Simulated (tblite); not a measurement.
Start geometry of `[CH2]/C=C\C(C)=S` [radical] from a force field or distance geometry (Å):
```
atom  x, y, z in Å
C1     1.5804   -0.7322    0.7526
C2     1.3407    0.6398    0.3594
C3     0.3440    1.1260   -0.3560
C4    -0.8448    0.3898   -0.8943
C5    -1.5792   -0.5855    0.0273
S6    -1.4370    0.6429   -2.4473
H7     0.9804   -1.5448    0.3622
H8     2.4408   -0.9587    1.3726
H9     2.1326    1.3248    0.6823
H10    0.3571    2.1815   -0.6304
H11   -1.3767   -1.6149   -0.2926
H12   -1.2793   -0.4610    1.0648
H13   -2.6633   -0.4072   -0.0181
```

Question: What comes out of this run: GFN2-xTB geometry optimisation, gas phase (tblite)?

Answer: 
```
atom  x, y, z in Å
C1     1.5118   -0.6522    0.9099
C2     1.3727    0.5569    0.3480
C3     0.3589    1.0101   -0.5518
C4    -0.8919    0.4990   -0.7805
C5    -1.4913   -0.6639   -0.0602
S6    -1.8684    1.2609   -1.9521
H7     0.8569   -1.4779    0.7040
H8     2.3377   -0.8550    1.5705
H9     2.1345    1.2992    0.5583
H10    0.6075    1.9070   -1.1053
H11   -1.1327   -1.5982   -0.4932
H12   -1.2260   -0.6416    0.9954
H13   -2.5742   -0.6440   -0.1606
```

The energy falls by 0.790 eV over 93 L-BFGS steps, the largest force on an atom goes from 5.31 to 0.006 eV/Å, and the atoms move by 0.368 Å rms after alignment. The bond that changes most is C3–C4 (ends: carbon bonded to 2 C and H; carbon bonded to 2 C and S), which shortens by 0.128 Å. Bonds longer at the end by more than 0.005 Å: 2 of 12; shorter: 9. Among the angles that change most is C3–C4–C5, from 118.5° to 125.2°. Among the dihedrals that turn most is C2–C3–C4–C5, from 45° to 2°. Rotational constants go from 5638, 1674, 1429 to 6870, 1648, 1352 MHz. The orientation of the end geometry is arbitrary; only internal coordinates are fixed.

On one thread, Arm Neoverse V2 (aarch64) (shared host), this took 0.4 s wall.

Its GFN2-xTB frequencies are all real (lowest 59 cm⁻¹).

One conformer stands for the species.

All values are computed, not measured.
